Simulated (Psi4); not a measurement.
**UB3LYP/6-31G(d) (Cartesian functions) run of CH4FSi (SMILES C[SiH]F)**

Aim: the vertical electron affinity of CH4FSi at UB3LYP/6-31G* (Cartesian functions), from 2 runs. 

Program for the calculation: Psi4 1.11.

2 further runs of the same task are left out: 2 set aside as unsound or not needed. Runs told in other sessions of the task aren't counted.

## (1) The molecule

CH4FSi: 7 atoms, total charge 0, spin state doublet. As SMILES, `C[SiH]F`. Geometry: relaxed at PBE0-D4/def2-TZVP.

Bond lengths: C1–Si2 1.864 Å, Si2–F3 1.609 Å, C1–H4 1.091 Å, C1–H5 1.093 Å, C1–H6 1.094 Å, Si2–H7 1.494 Å. Angles: C1–Si2–F3 108.7°, C1–Si2–H7 111.7°, F3–Si2–H7 106.7°, Si2–C1–H4 111.5°, Si2–C1–H5 109.9°, Si2–C1–H6 110.0°, H4–C1–H5 108.4°, H4–C1–H6 108.5°, H5–C1–H6 108.5°.

## (2) Energy and gradient at UB3LYP/6-31G(d) (Cartesian functions)

ch4fsi.json reads:

```json
{
 "schema_name": "qcschema_input",
 "schema_version": 1,
 "molecule": {
  "schema_name": "qcschema_molecule",
  "schema_version": 2,
  "symbols": ["C", "Si", "F", "H", "H", "H", "H"],
  "geometry": [-1.23493602, 0.73604833, -0.56313839, 1.73363475, -1.12268629, -0.19672049, 1.21074753, -3.42569552, 1.71889488, -2.73046528, -0.39268509, -1.42504247, -0.88854922, 2.38275567, -1.76065783, -1.89104893, 1.3951848, 1.28425787, 3.80080615, 0.4270781, 0.94240642],
  "molecular_charge": 0,
  "molecular_multiplicity": 2,
  "fix_symmetry": "c1",
  "fix_com": true,
  "fix_orientation": true
 },
 "driver": "gradient",
 "model": {
  "method": "b3lyp",
  "basis": "6-31G*"
 },
 "keywords": {
  "reference": "uks",
  "puream": false,
  "e_convergence": 1e-09,
  "d_convergence": 1e-08,
  "scf_type": "pk",
  "dft_radial_points": 99,
  "dft_spherical_points": 590,
  "maxiter": 100,
  "scf_properties": ["LOWDIN_CHARGES", "WIBERG_LOWDIN_INDICES", "MAYER_INDICES"]
 }
}
```

On the command line:

```bash
$ psi4 --qcschema ch4fsi.json -n 1 --memory 2200MB
```

stdout:

```text
[...]
  Running in c1 symmetry.
[...]
  Nuclear repulsion =  106.882452003914793
[...]
  Multiplicity = 2
[...]
  Nalpha       = 17
  Nbeta        = 16
[...]
    Number of basis functions: 57
[...]
   @UKS iter   1:  -429.63402519580774   -3.40542e-01   1.21497e-02 DIIS/ADIIS
[...]
   @UKS iter  12:  -429.85698778930049   -1.08002e-12   3.20001e-09 DIIS
[...]
   @S^2 Observed:                7.509387168E-01
[...]
    Orbital Energies [Eh]
    ---------------------
    Alpha Occupied:
       1A    -66.163196     2A    -24.679101     3A    -10.182424
       4A     -5.309500     5A     -3.670831     6A     -3.668578
       7A     -3.665317     8A     -1.169129     9A     -0.713238
      10A     -0.530123    11A     -0.444535    12A     -0.433886
      13A     -0.420548    14A     -0.410922    15A     -0.402575
      16A     -0.328730    17A     -0.205128
    Alpha Virtual:
      18A      0.024442    19A      0.062850    20A      0.113956
      21A      0.131694    22A      0.144481    23A      0.155886
      24A      0.221190    25A      0.248253    26A      0.312216
[...]
  @UKS Final Energy:  -429.85698778930049
   => Energetics <=
    Nuclear Repulsion Energy =            106.8824520039147927
    One-Electron Energy =                -806.8505042978798656
    Two-Electron Energy =                 301.0645708544262220
    DFT Exchange-Correlation Energy =     -30.9535063497616072
    Empirical Dispersion Energy =           0.0000000000000000
    VV10 Nonlocal Energy =                  0.0000000000000000
    Total Energy =                       -429.8569877893004900
  UHF NO Occupations:
  HONO-2 :   15  A 1.9999625
  HONO-1 :   16  A 1.9996341
[...]
 Multipole Moments:
 ------------------------------------------------------------------------------------
     Multipole            Electronic (a.u.)      Nuclear  (a.u.)        Total (a.u.)
 ------------------------------------------------------------------------------------
 L = 1.  Multiply by 2.5417464519 to convert [e a0] to [Debye]
 Dipole X            :        -26.2821821           26.0487409           -0.2334412
 Dipole Y            :         38.8609740          -38.3202443            0.5407297
 Dipole Z            :         -8.6978078            8.3781007           -0.3197071
 Magnitude           :                                                    0.6701463
[...]
  -Total Gradient:
     Atom            X                  Y                   Z
    ------   -----------------  -----------------  -----------------
       1        0.002316100900    -0.003043419188     0.000620823077
       2       -0.006729250437    -0.001061002372     0.005234340581
       3        0.001674590539     0.008823788531    -0.006162067789
       4        0.001890451149     0.000573989519     0.000753466174
       5        0.000486527829    -0.001946946192     0.001191758293
       6        0.001519901750    -0.000988794894    -0.001509439126
       7       -0.001130637373    -0.002361745830    -0.000092184311
[...]
```

The result, in JSON:

```text
{
 "driver": "gradient",
 "model": {
  "method": "b3lyp",
  "basis": "6-31G*"
 },
 "success": true,
 "return_result": [0.0023161008998824964, -0.0030434191877783887, 0.0006208230768064054, -0.006729250436817831, -0.0010610023718960627, 0.005234340581183106, 0.0016745905388794967, 0.008823788531034354, -0.006162067788724246, 0.0018904511485801634, 0.0005739895192773681, 0.0007534661741890186, 0.0004865278293841105, -0.0019469461916700737, 0.0011917582931258303, 0.0015199017504138601, -0.0009887948943657701, -0.0015094391259104778, -0.0011306373728275781, -0.0023617458296628507, -9.218431064141747e-05],
 "properties": {
  "calcinfo_nbasis": 57,
  "calcinfo_nmo": 57,
  "calcinfo_nalpha": 17,
  "calcinfo_nbeta": 16,
  "calcinfo_natom": 7,
  "nuclear_repulsion_energy": 106.88245200391479,
  "return_energy": -429.8569877893005,
  "return_gradient": [0.0023161008998824964, -0.0030434191877783887, 0.0006208230768064054, -0.006729250436817831, -0.0010610023718960627, 0.005234340581183106, 0.0016745905388794967, 0.008823788531034354, -0.006162067788724246, 0.0018904511485801634, 0.0005739895192773681, 0.0007534661741890186, 0.0004865278293841105, -0.0019469461916700737, 0.0011917582931258303, 0.0015199017504138601, -0.0009887948943657701, -0.0015094391259104778, -0.0011306373728275781, -0.0023617458296628507, -9.218431064141747e-05],
  "scf_one_electron_energy": -806.8505042978799,
  "scf_two_electron_energy": 301.0645708544262,
  "scf_xc_energy": -30.953506349761607,
  "scf_dipole_moment": [-0.23344124114120746, 0.5407296779200976, -0.3197070939076898],
  "scf_total_energy": -429.8569877893005,
  "scf_total_gradient": [0.0023161008998824964, -0.0030434191877783887, 0.0006208230768064054, -0.006729250436817831, -0.0010610023718960627, 0.005234340581183106, 0.0016745905388794967, 0.008823788531034354, -0.006162067788724246, 0.0018904511485801634, 0.0005739895192773681, 0.0007534661741890186, 0.0004865278293841105, -0.0019469461916700737, 0.0011917582931258303, 0.0015199017504138601, -0.0009887948943657701, -0.0015094391259104778, -0.0011306373728275781, -0.0023617458296628507, -9.218431064141747e-05],
  "scf_iterations": 12
 }
}
```

Run time: 18 s. Hardware: 1 thread of Intel Xeon Platinum 8488C (Sapphire Rapids), shared host; peak memory 0.82 GiB.

## (3) The singlet anion, same level

ch4fsi.xyz reads:

```xyz
7
CH4FSi
C     -0.653500     0.389500    -0.298000
Si     0.917400    -0.594100    -0.104100
F      0.640700    -1.812800     0.909600
H     -1.444900    -0.207800    -0.754100
H     -0.470200     1.260900    -0.931700
H     -1.000700     0.738300     0.679600
H      2.011300     0.226000     0.498700
```

run_ase.py reads:

```python
import numpy as np
from ase.calculators.psi4 import Psi4
from ase.io import read

atoms = read('ch4fsi.xyz')
calc = Psi4(atoms=atoms, method='b3lyp', basis='6-31G*', memory='2200MB', num_threads=1, charge=-1, multiplicity=1, label='ch4fsi')
calc.psi4.set_options({'puream': False, 'e_convergence': 1e-09, 'd_convergence': 1e-08, 'scf_type': 'pk', 'dft_radial_points': 99, 'dft_spherical_points': 590})
atoms.calc = calc

forces = atoms.get_forces()
print(f'energy: {atoms.get_potential_energy():.6f} eV')
print('forces / eV A^-1')
print(np.round(forces, 5))
```

On the command line:

```bash
$ python run_ase.py
```

ch4fsi.dat:

```text
[...]
  Running in c1 symmetry.
[...]
  Nuclear repulsion =  106.882451970993884
[...]
  Multiplicity = 1
[...]
  Nalpha       = 17
  Nbeta        = 17
[...]
    Number of basis functions: 57
[...]
   @RKS iter   1:  -429.53664265683199   -2.43160e-01   1.36523e-02 ADIIS/DIIS
[...]
   @RKS iter  11:  -429.85609419688342   -1.81899e-12   4.15928e-09 DIIS
[...]
    Orbital Energies [Eh]
    ---------------------
    Doubly Occupied:
       1A    -65.874558     2A    -24.432855     3A     -9.970249
       4A     -5.021480     5A     -3.382519     6A     -3.379740
       7A     -3.376380     8A     -0.927799     9A     -0.501472
      10A     -0.285356    11A     -0.222999    12A     -0.216094
      13A     -0.186903    14A     -0.186203    15A     -0.169380
      16A     -0.093281    17A      0.093502
[...]
  @RKS Final Energy:  -429.85609419688342
   => Energetics <=
    Nuclear Repulsion Energy =            106.8824519709938841
    One-Electron Energy =                -814.9244064268218608
    Two-Electron Energy =                 309.3607727968530412
    DFT Exchange-Correlation Energy =     -31.1749125379084795
    Empirical Dispersion Energy =           0.0000000000000000
    VV10 Nonlocal Energy =                  0.0000000000000000
    Total Energy =                       -429.8560941968834186
[...]
 Multipole Moments:
 ------------------------------------------------------------------------------------
     Multipole            Electronic (a.u.)      Nuclear  (a.u.)        Total (a.u.)
 ------------------------------------------------------------------------------------
 L = 1.  Multiply by 2.5417464519 to convert [e a0] to [Debye]
 Dipole X            :          1.6897826           -2.7379416           -1.0481590
 Dipole Y            :         -5.2003048            5.5794419            0.3791371
 Dipole Z            :          2.7158465           -1.7976210            0.9182255
 Magnitude           :                                                    1.4441331
[...]
  -Total Gradient:
     Atom            X                  Y                   Z
    ------   -----------------  -----------------  -----------------
       1        0.011535758214    -0.015874951752    -0.026027025415
       2       -0.042880109251     0.019756097401     0.094593711046
       3        0.014986332042     0.023326819879    -0.044581386784
       4        0.000450864674     0.002213900418     0.001456876565
       5       -0.001228513005    -0.002084459804     0.002027648490
       6        0.014704890355    -0.008758956281    -0.003218094642
       7        0.002459095197    -0.018583104305    -0.024216066434
[...]
```

On the terminal:

```text
energy: -11696.980114 eV
forces / eV A^-1
[[-0.59319  0.81632  1.33836]
 [ 2.20498 -1.0159  -4.8642 ]
 [-0.77063 -1.19951  2.29247]
 [-0.02318 -0.11384 -0.07492]
 [ 0.06317  0.10719 -0.10427]
 [-0.75616  0.4504   0.16548]
 [-0.12645  0.95558  1.24524]]
```

Run time: 12 s. Hardware: 1 thread of Intel Xeon Platinum 8488C (Sapphire Rapids), shared host; peak memory 0.82 GiB.

## (4) Summary of results

At UB3LYP/6-31G* (Cartesian functions):

| quantity | value |
| --- | --- |
| doublet CH4FSi: total energy | -429.85699 Eh |
| doublet CH4FSi: dipole moment | 1.70 D |
| doublet CH4FSi: HOMO energy (highest over α and β) | -5.58 eV |
| doublet CH4FSi: LUMO energy (lowest over α and β) | -2.40 eV |
| doublet CH4FSi: ⟨S²⟩ | 0.751 |
| doublet CH4FSi: largest force on an atom | 0.560 eV/Å |
| singlet anion: total energy | -429.85609 Eh |
| singlet anion: HOMO energy | 2.54 eV |
| singlet anion: LUMO energy | 6.94 eV |
| singlet anion: HOMO–LUMO gap (to an unbound level, set by the basis) | 4.40 eV |
| singlet anion: largest force on an atom | 5.436 eV/Å |
| vertical electron affinity (to the singlet anion) | -0.024 eV |

**Reading.** The anion lies 0.02 eV (0.6 kcal/mol) above the neutral: the electron isn't bound at this level, and such a value depends on the basis. Without diffuse functions anions come out too high. The largest force (doublet CH4FSi) is 0.56 eV/Å: the shape isn't a stationary point for this species at this level. The HOMO (singlet anion) lies at positive energy, 2.54 eV, from the functional's self-interaction, a short basis or an electron that isn't bound; only total energies against the neutral tell.
